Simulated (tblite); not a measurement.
# CH7BN− (SMILES C[BH2-]N): GFN1-xTB

Aim: the energy difference between two shapes of CH7BN− at GFN1-xTB, from 2 runs. The job is set up through a Python script.

Program for the calculation: tblite 0.8.0.

7 further runs of the same task are left out: 7 set aside as unsound or not needed.

### Step 1. The structure to begin with

The species is CH7BN− (10 atoms), meant as a singlet with charge -1. As SMILES, `C[BH2-]N`. Geometry: optimised at GFN1-xTB. This is one conformer, not always the lowest.

Bond lengths: C1–B2 1.648 Å, B2–N3 1.579 Å, C1–H4 1.097 Å, C1–H5 1.097 Å, C1–H6 1.098 Å, B2–H7 1.233 Å, B2–H8 1.249 Å, N3–H9 1.015 Å, N3–H10 1.015 Å. Some angles: C1–B2–N3 108.5°, C1–B2–H7 110.2°, C1–B2–H8 109.5°, N3–B2–H7 108.8°, N3–B2–H8 110.6°, B2–C1–H4 111.3°, B2–C1–H5 111.7°, B2–C1–H6 112.0°, B2–N3–H9 109.4°, B2–N3–H10 109.7°.

### Step 2. The harmonic vibrations at GFN1-xTB

molecule.xyz

```xyz
10

C     -0.985306     0.402266    -0.631590
B      0.217374    -0.568550    -0.059648
N      1.255605     0.327471     0.722404
H     -1.718419    -0.170788    -1.213405
H     -0.594289     1.190670    -1.287109
H     -1.534485     0.899023     0.179171
H      0.797975    -1.123560    -0.995615
H     -0.270054    -1.436564     0.694057
H      2.021228    -0.251548     1.051174
H      0.810380     0.731590     1.540551
```

calc.py

```python
import json
import numpy as np
from tblite.interface import Calculator
from tblite.interface import symbols_to_numbers
from ase.data import atomic_masses

symbols = list(map(str, np.loadtxt("molecule.xyz", skiprows=2, usecols=0, dtype=str, ndmin=1)))
numbers = np.array(symbols_to_numbers(symbols))
positions = np.loadtxt("molecule.xyz", skiprows=2, usecols=(1, 2, 3), ndmin=2) / 0.52917721

calc = Calculator("GFN1-xTB", numbers, positions, charge=-1, uhf=0)
calc.set("verbosity", 0)
calc.set("accuracy", 0.01)
res = calc.singlepoint()
h = 0.005  # bohr
n = positions.size
H, D = np.zeros((n, n)), np.zeros((n, 3))
for a in range(n):
    g, d = [], []
    for sign in (1, -1):
        x = positions.ravel().copy()
        x[a] += sign * h
        calc.update(x.reshape(-1, 3))
        y = calc.singlepoint()
        g.append(y.get('gradient').ravel())
        d.append(y.get('dipole'))
    H[a], D[a] = (g[0] - g[1]) / (2 * h), (d[0] - d[1]) / (2 * h)
mass = np.repeat(atomic_masses[numbers], 3)
H = (H + H.T) / 2 / np.sqrt(np.outer(mass, mass))
# project out translations and rotations
com = positions - atomic_masses[numbers] @ positions / atomic_masses[numbers].sum()
T = [np.tile(v, len(numbers)) for v in np.eye(3)] + [np.cross(com, v).ravel() for v in np.eye(3)]
U, sv, _ = np.linalg.svd((np.array(T) * np.sqrt(mass)).T)
Q = U[:, (sv > 1e-3 * sv.max()).sum():]
w, V = np.linalg.eigh(Q.T @ H @ Q)
freq = np.sign(w) * np.sqrt(np.abs(w)) * 5140.487
inten = (((Q @ V).T / np.sqrt(mass)) @ D) ** 2
inten = inten.sum(axis=1) * 974.88
print(f"E = {res.get('energy'):.8f} Eh, max gradient {np.abs(res.get('gradient')).max():.2e} Eh/bohr")
print("mode   frequency/cm^-1   IR/(km/mol)")
for i, (v, s) in enumerate(zip(freq, inten), 1):
    print(f"{i:4d} {v:14.2f} {s:14.3f}")
zpe = freq[freq > 0].sum() / 2 / 219474.63
print(f"imaginary modes: {(freq < -10).sum()}, zero-point energy {zpe:.6f} Eh = {zpe * 627.5095:.4f} kcal/mol")
out = {k: np.asarray(res.get(k)).tolist() for k in ("energy", "gradient", "charges", "dipole", "orbital-energies", "orbital-occupations")}
out.update(symbols=symbols, positions=(positions * 0.529177210903).tolist(), frequencies=freq.tolist(), intensities=inten.tolist(), zpe=zpe)
json.dump(out, open("results.json", "w"))
```

Run with:

```console
$ python calc.py
```

Standard output:

```text
E = -10.70365584 Eh, max gradient 2.79e-05 Eh/bohr
mode   frequency/cm^-1   IR/(km/mol)
   1         150.58          7.841
   2         155.78         74.344
   3         317.62         11.607
   4         666.15         17.409
   5         742.62        170.883
   6         763.39          0.593
   7         826.60          6.244
   8         877.97         14.985
   9         979.14        166.387
  10        1065.65         72.083
  11        1085.20         25.154
  12        1193.33        220.571
  13        1286.14        109.185
  14        1376.44         12.528
  15        1524.65          0.002
  16        1528.31          0.041
  17        1598.46         48.464
  18        2129.50        436.435
  19        2244.13        314.803
  20        2958.20         42.490
  21        2976.78         97.180
  22        2983.87        101.337
  23        3389.42         18.664
  24        3448.62         54.151
imaginary modes: 0, zero-point energy 0.082626 Eh = 51.8485 kcal/mol
```

It took 0.64 s on 1 thread of Intel Xeon at 2.70GHz, shared host.

### Step 3. The distorted shape: energy and gradient at GFN1-xTB

start.xyz

```xyz
10

C     -0.912998     0.336436    -0.742912
B      0.300152    -0.626524    -0.187882
N      1.341472     0.257996     0.580548
H     -1.656338    -0.233464    -1.310532
H     -0.540138     1.123176    -1.403212
H     -1.451708     0.834926     0.069908
H      0.880592    -1.178244    -1.118042
H     -0.181098    -1.510324     0.559398
H      2.048762    -0.350324     0.989368
H      0.803220     0.758620     1.492600
```

script.py

```python
"""GFN1-xTB energy and gradient"""
import json
import numpy as np
from tblite.interface import Calculator
from tblite.interface import symbols_to_numbers

symbols = list(map(str, np.loadtxt("start.xyz", skiprows=2, usecols=0, dtype=str, ndmin=1)))
numbers = np.array(symbols_to_numbers(symbols))
positions = np.loadtxt("start.xyz", skiprows=2, usecols=(1, 2, 3), ndmin=2) / 0.5291772

calc = Calculator("GFN1-xTB", numbers, positions, charge=-1, uhf=0)
calc.set("accuracy", 0.1)
calc.add("spin-polarization", 1.0)
wfn = calc.singlepoint()

print(f"Total energy: {wfn.get('energy') * 2625.4996:.8f} kJ/mol")
eps = np.atleast_2d(wfn.get("orbital-energies")) * 27.211386
occ = np.atleast_2d(wfn.get("orbital-occupations"))
filled = occ.sum(axis=0) if eps.shape[0] == 1 else occ[0]
homo = np.nonzero(filled > 0.5)[0].max()
print("  MO   occupation   energy/eV")
for i in range(max(0, homo - 4), min(eps.shape[1], homo + 5)):
    print(f"{i + 1:4d} {filled[i]:10.4f} {eps[0, i]:12.4f}")
mu = wfn.get("dipole") * 2.541746
print(f"dipole: {np.linalg.norm(mu):.4f} D, components " + " ".join(f"{c:.4f}" for c in mu))
q = wfn.get("charges")
g = wfn.get("gradient")
print("atom     charge      dE/dx        dE/dy        dE/dz   (Eh/bohr)")
for i, s in enumerate(symbols):
    print(f"{s:<2}{i + 1:<3} {q[i]:9.4f} {g[i, 0]:12.7f} {g[i, 1]:12.7f} {g[i, 2]:12.7f}")
print(f"gradient norm {np.linalg.norm(g):.6f} Eh/bohr")
out = {k: np.asarray(wfn.get(k)).tolist() for k in ("energy", "gradient", "charges", "dipole", "orbital-energies", "orbital-occupations")}
out.update(symbols=symbols, positions=(positions * 0.529177210903).tolist())
json.dump(out, open("results.json", "w"))
```

Run with:

```console
$ python script.py
```

Standard output:

```text
------------------------------------------------------------
  cycle        total energy    energy error   density error
------------------------------------------------------------
      1     -10.65953344372  -1.0760354E+01   4.1411560E-01
      2     -10.68883485573  -2.9301412E-02   2.3295453E-01
      3     -10.69029478320  -1.4599275E-03   3.7990723E-02
      4     -10.69091152887  -6.1674567E-04   2.9595997E-03
      5     -10.69092164189  -1.0113020E-05   8.0123454E-04
      6     -10.69092224573  -6.0384059E-07   6.5364540E-05
      7     -10.69092225346  -7.7329041E-09   6.0679328E-06
      8     -10.69092225351  -4.4876103E-11   8.2621532E-07
------------------------------------------------------------

 total:                                   0.005 sec
Total energy: -28069.01210022 kJ/mol
  MO   occupation   energy/eV
   6     1.0000      -7.6130
   7     1.0000      -6.1662
   8     1.0000      -5.3861
   9     1.0000      -5.0300
  10     1.0000      -3.8781
  11     0.0000       2.4828
  12     0.0000       2.9297
  13     0.0000       4.1204
  14     0.0000       4.2070
dipole: 3.0103 D, components -1.7485 1.4486 1.9765
atom     charge      dE/dx        dE/dy        dE/dz   (Eh/bohr)
C 1     -0.1673    0.0003979    0.0006937    0.0000244
B 2      0.0676    0.0043585    0.0036623   -0.0006523
N 3     -0.5696    0.0295299   -0.0321306   -0.0571303
H 4     -0.0444    0.0005216    0.0014076    0.0007861
H 5     -0.0341   -0.0014942   -0.0019989    0.0019925
H 6     -0.0375    0.0004782   -0.0004639   -0.0020135
H 7     -0.2000   -0.0007444    0.0002727    0.0024467
H 8     -0.2163   -0.0004840   -0.0012720   -0.0000350
H 9      0.1236    0.0015991   -0.0019771   -0.0008523
H 10     0.0780   -0.0341625    0.0318063    0.0554336
gradient norm 0.102404 Eh/bohr
```

Wall time 0.21 s (1 thread of Intel Xeon at 2.70GHz, shared host).

### Step 4. Outcome

At GFN1-xTB:

| quantity | value |
| --- | --- |
| first shape: total energy | -10.70366 Eh |
| first shape: HOMO energy | -3.77 eV |
| first shape: LUMO energy | 2.51 eV |
| first shape: HOMO–LUMO gap | 6.28 eV |
| first shape: largest force on an atom | 0.001 eV/Å |
| first shape: lowest harmonic wavenumber | 151 cm⁻¹ |
| first shape: highest harmonic wavenumber | 3449 cm⁻¹ |
| first shape: zero-point energy | 216.9 kJ/mol |
| distorted shape: total energy | -10.69092 Eh |
| distorted shape: HOMO energy | -3.88 eV |
| distorted shape: LUMO energy | 2.48 eV |
| distorted shape: HOMO–LUMO gap | 6.36 eV |
| distorted shape: largest force on an atom | 3.726 eV/Å |
| energy change with the atoms displaced | 0.346 eV |

In words: With the atoms displaced the energy rises by 0.35 eV (8.0 kcal/mol). All 24 modes (first shape) are real, so the shape is a minimum at this level. Mulliken charges (first shape) run from -0.61 on N3 to +0.12 on H10.
